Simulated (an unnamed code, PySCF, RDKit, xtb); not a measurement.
**Solving C3H2F, step by step**

Task: start from the formula C3H2F (odd number of electrons), draw up candidate structures, narrow them down in stages, and characterise the one that lies lowest at 298.15 K.

The funnel: GFN2-xTB relaxations, single points with a density functional, relaxations at PBE-D3(BJ)/def2-SVP, harmonic vibrations, and a last energy at a higher level. All values are calculated.

**1. Possible bonding patterns**

A program enumerates the bonding patterns with one Lewis structure each (two rings at most, one unusual centre or charged pair), with their diastereomers. O–O, O–halogen and N–halogen bonds and N–N–N chains are not drawn. That gives 11 candidates.

```
label         SMILES     spin
 c058      [CH]=C=CF  doublet
 c169      FC1=[C]C1  doublet
 c171  [CH]C(=[CH])F  doublet
 c296   [CH]/C=[C]/F  doublet
 c404      [CH2]C#CF  doublet
 c406      FC1[C]=C1  doublet
 c476     FC1=C[CH]1  doublet
 c555     [C]=C[CH]F  doublet
 c565   [CH]/C=[C]\F  doublet
 c573  [C]=C([CH2])F  doublet
 c818        [C]#CCF  doublet
```

Candidates are built by distance geometry, with a force field where one applies, in up to four conformers (letters a to d). 10 starts with atoms placed at random are added, to find patterns that the rules miss.

Q: Predict the outcome of this search (final energies at CCSD(T)/def2-SVP + MP2/def2-TZVPP - MP2/def2-SVP).

| quantity | value |
| --- | --- |
| lowest structure found | [CH]=C=CF, doublet, Cs |
| next finalist | [CH2]C#CF, doublet, 14.2 kcal/mol higher in G |
| share at equilibrium, among the finalists | 100.0 % |
| harmonic wavenumbers, lowest and highest (PBE-D3(BJ)/def2-SVP) | 211 and 3400 cm⁻¹ |
| rotational constants, same geometry | 1.794, 0.1501, 0.1385 cm⁻¹ |
| dipole moment (PBE0/def2-TZVPD) | 1.45 D |
| HOMO energy (highest over α and β) (PBE0/def2-TZVPD) | -6.26 eV |
| LUMO energy (lowest over α and β) (PBE0/def2-TZVPD) | -2.39 eV |
| lowest excitation (TD-B3LYP/def2-SVPD) | 3.62 eV (f = 0.001) |
| strongest of the states computed, same level | 4.35 eV (f = 0.017) |
| vertical ionisation energy (to the singlet cation) | 8.63 eV |
| vertical electron affinity | 0.42 eV |
| vertical quartet less doublet | +4.79 eV |

The search ends on `[CH]=C=CF`. The margin of 14.2 kcal/mol over the next finalist is beyond the usual error of the last level; it says nothing of structures that weren't ranked. GFN2-xTB, HF/STO-3G, r2SCAN-D4/def2-SVP, PBE-D3(BJ)/def2-SVP, HF/def2-SVP and MP2/def2-SVP already put its bonding pattern lowest among the structures in one piece. The stability test raises a flag; for an open shell a flag towards a general spinor solution can be the free rotation of the spin. The search is not exhaustive (a finite list of starts, one conformer a finalist), so a lower isomer can't be ruled out. Patterns outside the rules of the enumeration were met only by chance.
